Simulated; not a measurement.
The input, for the program:

```yaml
crystal:
  periodic: [false, false, false]
  atoms:
    - {symbol: B, position_ang: [0.000000, -0.342826, 2.296381]}
    - {symbol: Ga, position_ang: [0.000000, 0.098129, 0.439441]}
    - {symbol: Cl, position_ang: [0.000000, -0.089117, -1.661752]}
    - {symbol: H, position_ang: [0.000000, 0.023715, 3.421568]}
basis:
  gaussian: {orbitals: 6-31G}
total_charge: 1
magnetization: {spin_polarized: false, initial_magnetization: 1}
correlation: {method: bccd, electrons: outside_noble_gas}
```

```sh
$ dft run in.yaml --threads 1 --pin off --events-out ev --progress --plain --max-ram 2393MiB
```

The program prints:

```
551 factors; integrals over basis functions are off by at most 2.5e-4 eV
mean field evaluation 1: about -65503.1534 eV, gradient 2.6e1 eV
mean field evaluation 2: about -65503.1992 eV, gradient 2.6e1 eV
mean field evaluation 4: about -65506.7249 eV, gradient 2.7e0 eV
mean field evaluation 8: about -65506.8134 eV, gradient 4.5e-1 eV
mean field evaluation 16: about -65506.8162 eV, gradient 2.7e-6 eV
mean field evaluation 32: about -65506.3740 eV, gradient 5.5e-2 eV
mean field evaluation 64: about -65506.7803 eV, gradient 5.4e-1 eV
mean field evaluation 96: about -65506.4735 eV, gradient 7.4e-1 eV
mean field evaluation 128: about -65506.3738 eV, gradient 9.6e-2 eV
mean field evaluation 160: about -65506.3740 eV, gradient 5.8e-3 eV
mean field evaluation 192: about -65501.6564 eV, gradient 2.5e-1 eV
mean field evaluation 224: about -65500.6478 eV, gradient 2.8e0 eV
mean field evaluation 256: about -65500.9397 eV, gradient 2.3e-3 eV
mean field evaluation 288: about -65506.8160 eV, gradient 1.3e-1 eV
mean field -65506.81621442 eV, -2407.3310937652 hartree, gradient 2.6e-6 eV, S^2 0.750000; 8 other end points of the search recorded, 0 dependent functions left out
mean field evaluation 320: about -65503.1443 eV, gradient 1.9e1 eV
mean field evaluation 352: about -65506.8642 eV, gradient 1.4e-1 eV
determinant -65506.81621442 eV, -2407.3310937652 hartree, with singles and doubles -65510.21688089 eV, -2407.4560659527 hartree
determinant -65506.37401996 eV, -2407.3148434183 hartree, with singles and doubles -65509.81052127 eV, -2407.4411325124 hartree
determinant -65506.81621442 eV, -2407.3310937652 hartree, with singles and doubles -65510.23288974 eV, -2407.4566542672 hartree
determinant -65506.37401996 eV, -2407.3148434183 hartree, with singles and doubles -65509.82777319 eV, -2407.4417665086 hartree
20 core orbitals not correlated: weight in the atoms' cores, before any rotation towards them, 0.969 or more for the frozen orbitals, at most 0.029 for the correlated occupied ones
reference -65506.81621442 eV, -2407.3310937652 hartree; 7, 6 occupied and 26, 27 virtual orbitals, 551 factors
second order -2.76901859 eV of doubles, -0.02760087 eV of singles
cycle   1  -3.39925767 eV  change    1.7e-2 eV  update   1.5e-2
cycle   2  -3.39340848 eV  change    5.8e-3 eV  update   2.6e-3
cycle   3  -3.39374620 eV  change   -3.4e-4 eV  update   1.3e-3
cycle   4  -3.39319526 eV  change    5.5e-4 eV  update   4.5e-4
cycle   5  -3.39340425 eV  change   -2.1e-4 eV  update   2.7e-4
cycle   6  -3.39339162 eV  change    1.3e-5 eV  update   1.1e-4
cycle   7  -3.39340259 eV  change   -1.1e-5 eV  update   4.7e-5
cycle   8  -3.39340594 eV  change   -3.3e-6 eV  update   1.9e-5
cycle   9  -3.39340810 eV  change   -2.2e-6 eV  update   8.2e-6
Total energy: -65510.20962252 eV, -2407.4557992128 hartree
```

Ran on 1 thread of Arm Neoverse V1, shared host: 6.5 s wall, 0.19 GiB peak host memory.
